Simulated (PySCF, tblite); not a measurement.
# C5H7+: Lewis adducts, part 2 of 4

tblite 0.8.0 and PySCF 2.14.0. Atoms count from 0. The steps go on from the part before.

### Step 10. Geometry optimisation with GFN2-xTB

This step treats C5H8, `C1=CCCC1`.

Job settings and geometry (Å):

```
{"job": {"kind": "relax", "xc": "GFN2-xTB", "basis": "xTB"}, "charge": 0, "multiplicity": 1}
C      1.165000     0.815400    -0.100300
C     -0.183800     1.256900    -0.169700
C     -1.097300     0.125700    -0.019400
C     -0.228900    -1.078500     0.098200
C      1.133300    -0.563400     0.073000
H      2.023100     1.453200    -0.173400
H     -0.483900     2.298000    -0.277300
H     -1.789100     0.310800     0.836800
H     -1.787300     0.098700    -0.897600
H     -0.387700    -1.663700     1.063900
H     -0.381200    -1.862200    -0.676400
H      2.025600    -1.190800     0.135000
H      1.054400    -0.199700     1.118800
```

Standard output:

```text
step      E/eV     max force
  0    -399.32275    7.934
  1    -400.24451    4.053
  2    -400.59696    2.761
  3    -400.91427    2.279
  4    -401.11164    1.237
  5    -401.20838    1.116
  6    -401.33894    1.009
  7    -401.41259    0.877
  8    -401.50407    0.559
  9    -401.54280    0.472
 10    -401.56978    0.442
 11    -401.59145    0.353
 12    -401.60573    0.287
 13    -401.61522    0.231
 14    -401.62201    0.194
 15    -401.62771    0.172
 16    -401.63226    0.181
 17    -401.63604    0.143
 18    -401.63988    0.154
 19    -401.64389    0.158
 20    -401.64707    0.122
 21    -401.64881    0.092
 22    -401.64975    0.073
 23    -401.65053    0.070
 24    -401.65148    0.071
 25    -401.65248    0.078
 26    -401.65320    0.066
 27    -401.65357    0.042
 28    -401.65374    0.027
 29    -401.65384    0.021
 30    -401.65388    0.014
 31    -401.65390    0.009
```

Along the way:

```
step  energy from step 0 (eV)  largest force (eV/Å)
   0                   0.0000                7.9344
   1                  -0.9218                4.0527
   2                  -1.2742                2.7615
   3                  -1.5915                2.2787
   4                  -1.7889                1.2371
   5                  -1.8856                1.1157
   6                  -2.0162                1.0095
   7                  -2.0898                0.8769
   8                  -2.1813                0.5590
   9                  -2.2201                0.4718
  10                  -2.2470                0.4421
  11                  -2.2687                0.3532
  12                  -2.2830                0.2866
  13                  -2.2925                0.2309
  14                  -2.2993                0.1945
  15                  -2.3050                0.1715
  16                  -2.3095                0.1808
  17                  -2.3133                0.1429
  18                  -2.3171                0.1537
  19                  -2.3211                0.1583
  20                  -2.3243                0.1221
  21                  -2.3261                0.0915
  22                  -2.3270                0.0729
  23                  -2.3278                0.0704
  24                  -2.3287                0.0711
  25                  -2.3297                0.0779
  26                  -2.3305                0.0659
  27                  -2.3308                0.0422
  28                  -2.3310                0.0270
  29                  -2.3311                0.0213
  30                  -2.3311                0.0141
  31                  -2.3312                0.0093
```

Distances of close pairs at the start and the end, largest changes first:

```
 bond  before (Å)  after (Å)  change (Å)
C0–C4       1.390      1.499      +0.109
C0–C1       1.421      1.321      -0.100
C3–C4       1.457      1.539      +0.083
C3–H9       1.140      1.089      -0.052
C2–C3       1.489      1.539      +0.050
C1–C2       1.462      1.499      +0.038
C2–H8       1.117      1.091      -0.026
C2–H7       1.116      1.094      -0.022
```

The end geometry stands in the next job.

### Step 11. Vibrational analysis with GFN2-xTB

Job settings and geometry (Å):

```
{"job": {"kind": "ir", "xc": "GFN2-xTB", "basis": "xTB"}, "charge": 0, "multiplicity": 1}
C      1.076185     0.892369    -0.056192
C     -0.170223     1.263034    -0.287169
C     -1.146873     0.155584    -0.027100
C     -0.250485    -1.081492     0.161120
C      1.167382    -0.532720     0.401267
H      1.953284     1.509716    -0.148822
H     -0.498383     2.238910    -0.602236
H     -1.727581     0.375859     0.873571
H     -1.852532     0.032106    -0.850103
H     -0.589828    -1.709603     0.982827
H     -0.263387    -1.684155    -0.747464
H      1.926042    -1.092033    -0.148479
H      1.438547    -0.567409     1.460498
```

Standard output:

```text
mode    cm-1     km/mol
  1      98.7      0.36
  2     363.5      0.13
  3     628.5      6.19
  4     733.1     15.48
  5     748.8      0.25
  6     825.5      0.45
  7     877.1      0.01
  8     907.0      0.03
  9     971.5      9.96
 10     971.9      1.47
 11    1035.4      0.31
 12    1063.4      0.20
 13    1104.2      2.83
 14    1112.1      0.09
 15    1117.3      0.01
 16    1194.3      0.28
 17    1197.4      0.12
 18    1272.2      5.66
 19    1285.4      0.09
 20    1300.1      0.99
 21    1329.7      2.14
 22    1471.4      0.98
 23    1479.3      0.79
 24    1500.0      1.65
 25    1706.7      4.78
 26    2937.3     47.40
 27    2938.4     21.21
 28    2978.0      1.82
 29    2981.9     88.40
 30    2993.7     74.95
 31    3014.1     46.35
 32    3105.9     24.55
 33    3122.6     71.14
ZPE 301.259  H(298)-E 316.211  G(298)-E 229.053 kJ/mol  S 292.33 J/(mol K)
```

Which atoms move in the most intense modes:

```
cm⁻¹  km/mol              atoms
 733    15.5   H5 27 %, H6 27 %
2937    47.4            H7 74 %
2938    21.2           H12 75 %
2982    88.4  H11 43 %, H8 41 %
2994    75.0           H10 65 %
3014    46.4  H9 82 %, H10 11 %
3106    24.6   H6 50 %, H5 43 %
3123    71.1   H5 49 %, H6 42 %
```

### Step 12. Relaxing the molecule at PBE0-D3(BJ)/def2-SVP

This step treats C5H8, `C1=CCCC1`.

The job, as its differences from that of step 11:

```diff
@@ -1,2 +1,2 @@
-{"job": {"kind": "ir", "xc": "GFN2-xTB", "basis": "xTB"}, "charge": 0, "multiplicity": 1}
+{"job": {"xc": "PBE0", "basis": "def2-SVP", "d3": "d3bj", "grid": 1, "kind": "geom"}, "charge": 0, "multiplicity": 1}
 C      1.076185     0.892369    -0.056192
```

Standard output:

```text
step   0  E = -194.95536573  max force = 0.013344
step   1  E = -194.95695549  max force = 0.002265
step   2  E = -194.95702142  max force = 0.000497
step   3  E = -194.95704190  max force = 0.000558
step   4  E = -194.95704314  max force = 0.000190
optimisation converged
```

Run time: 19 s. Hardware: 1 thread of Arm Neoverse V1, shared host; peak memory 0.45 GiB.

Step by step:

```
step  energy from step 0 (eV)  largest force component (eV/Å)
   0                   0.0000                          0.6862
   1                  -0.0433                          0.1165
   2                  -0.0451                          0.0256
   3                  -0.0456                          0.0287
   4                  -0.0456                          0.0098
```

Close pairs (by a distance rule), those that changed most:

```
  bond  before (Å)  after (Å)  change (Å)
 C0–H5       1.077      1.093      +0.016
 C1–H6       1.077      1.093      +0.016
 C0–C1       1.321      1.337      +0.016
C4–H12       1.094      1.107      +0.013
 C2–H7       1.094      1.107      +0.013
 C3–H9       1.089      1.100      +0.011
C3–H10       1.090      1.102      +0.011
 C2–H8       1.091      1.102      +0.011
```

The end geometry stands in the next job.

```
                         at the end point                value
  point group (found at 0.08 Å tolerance)                   Cs
rotational constants (GHz, main isotopes)  7.348, 7.261, 3.974
                        dipole moment (D)                 0.19
```

### Step 13. Single point (C₅H₈): wB97X-D3(BJ)/ma-def2-SVP

Geometry: PBE0-D3(BJ)/def2-SVP.

Job settings and geometry (Å):

```
{"job": {"kind": "sp", "xc": "wB97X", "basis": "ma-def2-SVP", "d3": "d3bj", "grid": 2}, "charge": 0, "multiplicity": 1}
C      1.090696     0.878628    -0.066739
C     -0.167321     1.259599    -0.310261
C     -1.149959     0.161114    -0.008297
C     -0.249013    -1.080791     0.117845
C      1.155654    -0.537474     0.437063
H      1.970110     1.519514    -0.169693
H     -0.466848     2.257366    -0.641146
H     -1.686888     0.380205     0.934330
H     -1.927327     0.047126    -0.781427
H     -0.611853    -1.805469     0.861329
H     -0.219270    -1.601347    -0.852594
H      1.958290    -1.130036    -0.031691
H      1.365582    -0.545022     1.523645
```

Standard output:

```text
coarse grid: 10392 points
cycle   1  E = -195.2636055177  dE =  7.821e-01  |g| = 1.957e-01  |ddm| = 4.693e+00
cycle   2  E = -195.2764435150  dE = -1.284e-02  |g| = 7.631e-02  |ddm| = 5.140e-01
cycle   3  E = -195.2778433663  dE = -1.400e-03  |g| = 3.537e-02  |ddm| = 2.146e-01
cycle   4  E = -195.2782030409  dE = -3.597e-04  |g| = 3.055e-03  |ddm| = 8.438e-02
cycle   5  E = -195.2782073792  dE = -4.338e-06  |g| = 1.330e-03  |ddm| = 1.738e-02
final grid: 99016 points
cycle   6  E = -195.3014564513  dE = -1.286e-05  |g| = 2.390e-03  |ddm| = 4.014e-02
cycle   7  E = -195.3014571513  dE = -7.000e-07  |g| = 1.839e-03  |ddm| = 6.643e-03
cycle   8  E = -195.3014579801  dE = -8.288e-07  |g| = 8.538e-05  |ddm| = 2.875e-03
cycle   9  E = -195.3014579832  dE = -3.130e-09  |g| = 2.000e-05  |ddm| = 5.903e-04
converged SCF energy = -195.3014579832
```

Wall time 4.1 s (1 thread of Arm Neoverse V1, shared host); peak memory 0.68 GiB.

### Step 14. Relaxing the molecule with GFN2-xTB

This step treats C₅H₈O, `O[C@H]1C=CCC1`.

Job settings and geometry (Å):

```
{"job": {"kind": "relax", "xc": "GFN2-xTB", "basis": "xTB"}, "charge": 0, "multiplicity": 1}
C      1.165000     0.815400    -0.100300
C     -0.183800     1.256900    -0.169700
C     -1.097300     0.125700    -0.019400
C     -0.228900    -1.078500     0.098200
C      1.133300    -0.563400     0.073000
H      2.023100     1.453200    -0.173400
H     -0.483900     2.298000    -0.277300
H     -1.789100     0.310800     0.836800
H     -1.787300     0.098700    -0.897600
H     -0.387700    -1.663700     1.063900
H     -0.381200    -1.862200    -0.676400
H      2.025600    -1.190800     0.135000
O      1.320000    -0.862500    -1.335600
H      1.469400    -1.071900    -2.311200
```

Standard output:

```text
step      E/eV     max force
  0    -508.04490    7.723
  1    -509.19894    5.094
  2    -509.72854    2.721
  3    -510.09728    2.206
  4    -510.24573    1.983
  5    -510.43888    1.972
  6    -510.65556    2.103
  7    -510.84718    1.957
  8    -511.15937    2.034
  9    -511.32963    2.174
 10    -511.49448    2.157
 11    -511.64577    2.533
 12    -511.74400    1.884
 13    -511.83414    0.847
 14    -511.87086    0.643
 15    -511.89407    0.792
 16    -511.91054    0.888
 17    -511.93488    0.661
 18    -511.96734    0.499
 19    -511.98454    0.325
 20    -511.99921    0.248
 21    -512.00856    0.327
 22    -512.01588    0.315
 23    -512.02254    0.255
 24    -512.02941    0.171
 25    -512.03619    0.191
 26    -512.04241    0.186
 27    -512.04724    0.165
 28    -512.05086    0.155
 29    -512.05473    0.212
 30    -512.06023    0.304
 31    -512.06624    0.311
 32    -512.07075    0.174
 33    -512.07342    0.157
 34    -512.07556    0.156
 35    -512.07838    0.226
 36    -512.08300    0.232
 37    -512.08983    0.218
 38    -512.09200    0.194
 39    -512.09434    0.162
 40    -512.09769    0.289
 41    -512.10165    0.254
 42    -512.10473    0.214
 43    -512.10975    0.182
 44    -512.11504    0.169
 45    -512.11902    0.181
 46    -512.11792    0.550
 47    -512.12304    0.129
 48    -512.12434    0.106
 49    -512.12693    0.089
 50    -512.12775    0.088
 51    -512.12873    0.093
 52    -512.12904    0.048
 53    -512.12921    0.035
 54    -512.12934    0.031
 55    -512.12946    0.028
 56    -512.12955    0.029
 57    -512.12965    0.034
 58    -512.12977    0.035
 59    -512.12988    0.030
 60    -512.12996    0.019
 61    -512.13002    0.014
 62    -512.13006    0.014
 63    -512.13009    0.011
 64    -512.13012    0.013
 65    -512.13014    0.012
 66    -512.13016    0.012
 67    -512.13019    0.014
 68    -512.13022    0.016
 69    -512.13026    0.018
 70    -512.13029    0.027
 71    -512.13034    0.029
 72    -512.13040    0.033
 73    -512.13047    0.032
 74    -512.13057    0.028
 75    -512.13069    0.024
 76    -512.13086    0.028
 77    -512.13108    0.033
 78    -512.13129    0.036
 79    -512.13148    0.051
 80    -512.13169    0.066
 81    -512.13201    0.076
 82    -512.13247    0.065
 83    -512.13288    0.050
 84    -512.13315    0.050
 85    -512.13326    0.049
 86    -512.13362    0.063
 87    -512.13386    0.046
 88    -512.13429    0.038
 89    -512.13464    0.053
 90    -512.13496    0.046
 91    -512.13522    0.080
 92    -512.13594    0.064
 93    -512.13669    0.099
 94    -512.13701    0.150
 95    -512.13789    0.113
 96    -512.13827    0.054
 97    -512.13855    0.048
 98    -512.13903    0.057
 99    -512.13943    0.070
100    -512.13977    0.050
101    -512.14005    0.040
102    -512.14023    0.052
103    -512.14032    0.031
104    -512.14046    0.018
105    -512.14050    0.012
106    -512.14054    0.014
107    -512.14055    0.011
108    -512.14056    0.006
```

Step by step: (not every step is listed)

```
step  energy from step 0 (eV)  largest force (eV/Å)
   0                   0.0000                7.7231
   1                  -1.1540                5.0939
   2                  -1.6836                2.7214
   3                  -2.0524                2.2059
   4                  -2.2008                1.9828
   5                  -2.3940                1.9723
   6                  -2.6107                2.1030
   7                  -2.8023                1.9573
   8                  -3.1145                2.0341
  17                  -3.8900                0.6606
  26                  -3.9975                0.1864
  35                  -4.0335                0.2260
  44                  -4.0701                0.1686
  53                  -4.0843                0.0349
  62                  -4.0852                0.0144
  71                  -4.0854                0.0295
  80                  -4.0868                0.0662
  89                  -4.0897                0.0533
  98                  -4.0941                0.0568
 103                  -4.0954                0.0313
 104                  -4.0956                0.0182
 105                  -4.0956                0.0119
 106                  -4.0956                0.0136
 107                  -4.0956                0.0107
 108                  -4.0957                0.0059
```

Distances of close pairs at the start and the end, largest changes first:

```
   bond  before (Å)  after (Å)  change (Å)
  C0–C4       1.390      1.507      +0.117
  C0–C1       1.421      1.321      -0.100
  C3–C4       1.457      1.539      +0.083
  C3–H9       1.140      1.087      -0.053
  C2–C3       1.489      1.537      +0.048
O12–H13       1.009      0.963      -0.046
 C4–O12       1.452      1.414      -0.038
  C1–C2       1.462      1.497      +0.036
```

The next job starts from the end point, and lists it.

### Step 15. Infrared spectrum with GFN2-xTB

Job settings and geometry (Å):

```
{"job": {"kind": "ir", "xc": "GFN2-xTB", "basis": "xTB"}, "charge": 0, "multiplicity": 1}
C      1.001659     0.816771    -0.458255
C     -0.201008     1.275230    -0.161638
C     -1.146750     0.183255     0.231997
C     -0.377738    -1.104638    -0.103048
C      1.085297    -0.682607    -0.327910
H      1.856083     1.399507    -0.759506
H     -0.506368     2.308000    -0.166543
H     -1.367277     0.248655     1.300839
H     -2.094158     0.254641    -0.304385
H     -0.468020    -1.858530     0.675303
H     -0.733080    -1.533871    -1.039437
H      1.719775    -0.945771     0.537857
O      1.584316    -1.334151    -1.479462
H      2.444325    -0.960994    -1.699643
```

Standard output:

```text
mode    cm-1     km/mol
  1      72.2      0.31
  2     260.7    112.85
  3     274.1     42.62
  4     376.9     14.78
  5     512.5      5.10
  6     605.6      1.98
  7     737.9      0.95
  8     776.9     17.41
  9     845.7      3.95
 10     877.5      0.37
 11     908.3      6.69
 12     977.4      9.22
 13    1014.0     21.95
 14    1045.1      5.69
 15    1076.8      0.69
 16    1095.5     47.63
 17    1116.5     15.40
 18    1140.3     22.19
 19    1190.8      3.04
 20    1219.4     57.45
 21    1260.9      5.77
 22    1267.6     20.87
 23    1294.6     18.87
 24    1315.5     34.85
 25    1337.0      6.35
 26    1464.6      0.32
 27    1483.8      5.59
 28    1701.4      6.68
 29    2794.2     93.51
 30    2946.3     31.96
 31    2983.2     38.94
 32    3011.7     29.43
 33    3024.3     34.66
 34    3100.3     22.19
 35    3117.1     63.13
 36    3555.1      6.82
ZPE 309.722  H(298)-E 327.742  G(298)-E 233.165 kJ/mol  S 317.21 J/(mol K)
```

Which atoms move in the most intense modes:

```
cm⁻¹  km/mol                                 atoms
 261   112.8                              H13 77 %
 274    42.6           C1 24 %, O12 21 %, H13 13 %
1096    47.6   H8 23 %, H10 13 %, C4 13 %, C3 13 %
1219    57.5           H13 26 %, H11 24 %, H9 18 %
1316    34.9  C4 20 %, H11 17 %, H13 13 %, H9 11 %
2794    93.5                              H11 93 %
2983    38.9                      H8 80 %, H7 13 %
3117    63.1                      H6 52 %, H5 40 %
```

### Step 16. Relaxing the molecule at PBE0-D3(BJ)/def2-SVP

This step treats C5H8O, `O[C@H]1C=CCC1`.

The job, as its differences from that of step 15:

```diff
@@ -1,2 +1,2 @@
-{"job": {"kind": "ir", "xc": "GFN2-xTB", "basis": "xTB"}, "charge": 0, "multiplicity": 1}
+{"job": {"xc": "PBE0", "basis": "def2-SVP", "d3": "d3bj", "grid": 1, "kind": "geom"}, "charge": 0, "multiplicity": 1}
 C      1.001659     0.816771    -0.458255
```

Standard output:

```text
step   0  E = -270.03794527  max force = 0.013963
step   1  E = -270.03967507  max force = 0.002036
step   2  E = -270.03976592  max force = 0.000762
step   3  E = -270.03977786  max force = 0.000362
optimisation converged
```

It took 23 s on 1 thread of Arm Neoverse V1, shared host; peak memory 0.5 GiB.

Relaxation path:

```
step  energy from step 0 (eV)  largest force component (eV/Å)
   0                   0.0000                          0.7180
   1                  -0.0471                          0.1047
   2                  -0.0495                          0.0392
   3                  -0.0499                          0.0186
```

Distances of close pairs at the start and the end, largest changes first:

```
  bond  before (Å)  after (Å)  change (Å)
 C0–H5       1.077      1.094      +0.017
 C1–H6       1.077      1.093      +0.016
 C0–C1       1.321      1.336      +0.015
 C2–H7       1.093      1.106      +0.013
C3–H10       1.090      1.101      +0.012
 C3–H9       1.087      1.099      +0.012
 C2–H8       1.091      1.102      +0.011
C4–H11       1.105      1.112      +0.007
```

The end geometry stands in the next job.

```
                         at the end point                value
  point group (found at 0.08 Å tolerance)                   C1
rotational constants (GHz, main isotopes)  6.970, 3.307, 2.440
                        dipole moment (D)                 1.44
```

### Step 17. Single point (C₅H₈O): wB97X-D3(BJ)/ma-def2-SVP

Geometry: PBE0-D3(BJ)/def2-SVP.

Job settings and geometry (Å):

```
{"job": {"kind": "sp", "xc": "wB97X", "basis": "ma-def2-SVP", "d3": "d3bj", "grid": 2}, "charge": 0, "multiplicity": 1}
C      0.973199     0.833240    -0.520859
C     -0.251622     1.284810    -0.238863
C     -1.162698     0.176999     0.213365
C     -0.379644    -1.087370    -0.169442
C      1.085755    -0.655369    -0.294874
H      1.822017     1.449211    -0.831573
H     -0.562358     2.331910    -0.287322
H     -1.328582     0.240928     1.304847
H     -2.161978     0.224257    -0.249225
H     -0.524620    -1.929049     0.521970
H     -0.678362    -1.424268    -1.174683
H      1.630778    -0.838881     0.657042
O      1.696824    -1.372491    -1.341332
H      2.636005    -1.164273    -1.340510
```

Standard output:

```text
coarse grid: 11480 points
cycle   1  E = -270.3661733569  dE =  1.059e+00  |g| = 5.602e-01  |ddm| = 5.044e+00
cycle   2  E = -270.3806966995  dE = -1.452e-02  |g| = 5.515e-01  |ddm| = 2.288e+00
cycle   3  E = -270.4341989873  dE = -5.350e-02  |g| = 4.951e-02  |ddm| = 1.006e+00
cycle   4  E = -270.4347870453  dE = -5.881e-04  |g| = 1.754e-02  |ddm| = 1.526e-01
cycle   5  E = -270.4348703105  dE = -8.327e-05  |g| = 4.617e-03  |ddm| = 5.233e-02
cycle   6  E = -270.4348767022  dE = -6.392e-06  |g| = 6.540e-04  |ddm| = 1.448e-02
final grid: 110224 points
cycle   7  E = -270.4774417338  dE = -2.063e-05  |g| = 4.845e-03  |ddm| = 8.241e-02
cycle   8  E = -270.4774415820  dE =  1.517e-07  |g| = 5.193e-03  |ddm| = 1.130e-02
cycle   9  E = -270.4774464146  dE = -4.833e-06  |g| = 2.102e-04  |ddm| = 7.442e-03
cycle  10  E = -270.4774464265  dE = -1.193e-08  |g| = 1.378e-04  |ddm| = 9.215e-04
cycle  11  E = -270.4774464315  dE = -4.954e-09  |g| = 1.581e-05  |ddm| = 3.416e-04
converged SCF energy = -270.4774464315
```

Wall time 6.4 s (1 thread of Arm Neoverse V1, shared host); peak memory 0.78 GiB.

(Continued in part 3 of 4.)
